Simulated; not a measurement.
Born–Oppenheimer molecular dynamics of H₉NSi₂ (12 atoms, charge 0, multiplicity 1). It starts at the highest image of a converged band. Of that band: Neighbouring images differ by up to 2.3 eV, so the band resolves the path poorly. A vibrational analysis at the climbing image gives one clearly imaginary mode, 1370i cm⁻¹: a first-order saddle point.

Method: RKS r2SCAN-D4/6-31G* in the program.

```yaml
ensemble: NVE (velocity Verlet)
time_step: 0.5 fs
steps_asked: 200
starting_velocities_drawn_for: 100 K
seed: 2220
```

First frame:

```xyz
12
Properties=species:S:1:pos:R:3
Si -0.408 0.161 0.093
Si -0.047 -0.152 2.657
H -1.013 -0.677 3.671
H 1.117 -1.078 2.575
H 0.421 1.188 3.111
H 1.071 0.502 0.186
N -0.826 1.485 -0.907
H -1.763 1.696 -1.228
H -0.129 2.171 -1.173
H -0.467 -1.296 -0.204
H -2.075 0.082 0.485
H -1.396 0.048 1.392
```

(1) What does the run give?

(2) What happens to the structure?

(3) How do temperature and energy run in time?

Answers

(1) The run went to its last step.

```
steps done                                               : 200
time covered                                             : 100 fs
mean temperature over the second half                    : 1670 K
spread of the potential energy over the second half      : 14.6 meV per atom
mean potential energy of the second half above the start : -169.1 meV per atom
```

The conserved energy stayed within 0.26 meV per atom of its start (net change 0.098 meV per atom), so the integration is sound. The kinetic energy rose, since the run started high on the potential surface and went downhill. It ends in pieces (H2 + H7NSi2), so much of that is their flight and rotation, not heat. A run of 0.1 ps of so small a system gives no equilibrium averages. The orbitals stay closed-shell, which can raise the energy where a bond breaks towards radicals; this wasn't checked here.

(2) Between its relaxed ends the band would form Si1–H11, Si2–H12 and break Si1–Si2, H11–H12. These pairs go: Si1–H11 1.71 → 12.62 Å, Si2–H12 1.86 → 11.95 Å, Si1–Si2 2.61 → 2.42 Å, H11–H12 1.13 → 0.68 Å. In the last frame they stand as before the step (other bonds may differ from the relaxed reactants and products). Also parted: Si1–H12 1.64 → 12.04 Å. It ends as H2 + H7NSi2. Pairs count as bonded within 1.25 times the sum of covalent radii (0.12 Å more for H–H). Another seed would give other details.

(3) 
```
time (fs)  T (K)  potential energy less start (eV)  conserved less start (meV/atom)
        0    100                             0.000                             0.00
        3     62                             0.050                             0.05
        6     56                             0.057                             0.04
        9     96                             0.006                             0.03
       12    233                            -0.170                             0.10
       15    630                            -0.686                            -0.10
       18   1093                            -1.286                            -0.20
       21   1404                            -1.685                             0.05
       24   1593                            -1.929                             0.06
       27   1676                            -2.038                            -0.05
       30   1730                            -2.109                            -0.15
       33   1751                            -2.135                            -0.12
       36   1774                            -2.162                             0.08
       39   1786                            -2.179                             0.05
       42   1728                            -2.105                            -0.05
       45   1644                            -1.997                            -0.16
       48   1536                            -1.857                            -0.09
       51   1530                            -1.848                             0.11
       54   1640                            -1.990                             0.04
       57   1718                            -2.093                            -0.05
       60   1764                            -2.153                            -0.17
       63   1747                            -2.130                            -0.11
       66   1769                            -2.156                             0.11
       69   1849                            -2.261                             0.03
       72   1879                            -2.301                            -0.06
       75   1864                            -2.282                            -0.16
       78   1733                            -2.112                            -0.12
       81   1609                            -1.950                             0.11
       84   1613                            -1.955                             0.06
       87   1646                            -1.999                            -0.07
       90   1627                            -1.976                            -0.17
       93   1515                            -1.831                            -0.10
       96   1421                            -1.706                             0.09
       99   1393                            -1.670                             0.06
```

Time of the run: 5.5 min on 1 thread of AMD EPYC 9R45 96-Core Processor (Zen 5), on a shared host, peak memory 0.15 GiB.
